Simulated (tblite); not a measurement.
Task: Give a GFN2-xTB geometry of `CCC[CH]C=O` [radical]. (Doublet state.)

Result: 
```xyz
15
C5H9O angstrom
C      2.2706    0.1153    0.0609
C      0.8900   -0.0490    0.6824
C     -0.1972   -0.1392   -0.3939
C     -1.5481   -0.3394    0.1506
C     -2.6825    0.2716   -0.4356
O     -2.6494    1.0406   -1.3921
H      2.5158   -0.7417   -0.5629
H      3.0282    0.2027    0.8362
H      2.3075    1.0105   -0.5554
H      0.6764    0.8042    1.3290
H      0.8689   -0.9500    1.2993
H     -0.2030    0.7491   -1.0320
H      0.0477   -0.9905   -1.0458
H     -1.6790   -0.9818    1.0085
H     -3.6503    0.0056    0.0288
```

Orientation and origin are arbitrary. Atoms count from 1 in this order. The C–C distances run from 1.416 Å (C4–C5, drawn single in one of several resonance forms) to 1.533 Å (C2–C3, drawn single), a spread of 0.117 Å. C5 (carbon bonded to C, O and H) is planar (angles 124.8°, 120.1° and 115.1°, sum 360.0°, 0.00 Å off the plane of its three neighbours). Of the pairs four or more bonds apart, O6···H12 is among the closest relative to their van der Waals radii: 2.49 Å, 92 % of the sum of Bondi's values. C4 (carbon bonded to 2 C and H) is planar (angles 121.6°, 119.3° and 119.1°, sum 360.0°, 0.01 Å off the plane of its three neighbours).

Bonds between heavy atoms (Å): C1–C2 1.523, C2–C3 1.533, C3–C4 1.470, C4–C5 1.416, C5=O6 1.228.

Structure optimised with GFN2-xTB, isolated species. This method treats the open shell by occupation alone, without spin polarisation.

Point group: C1 (no symmetry element, even within 0.4 Å). Its GFN2-xTB frequencies are all real (lowest 37 cm⁻¹). Torsions: C1–C2–C3–C4 178°, C2–C3–C4–C5 143°, C3–C4–C5–O6 -3°.

On an Arm Neoverse N1 with one thread, no GPU (shared host), this took 0.99 s of wall time. This is the geometry optimisation.

One conformer stands for the species.

These are computed values.
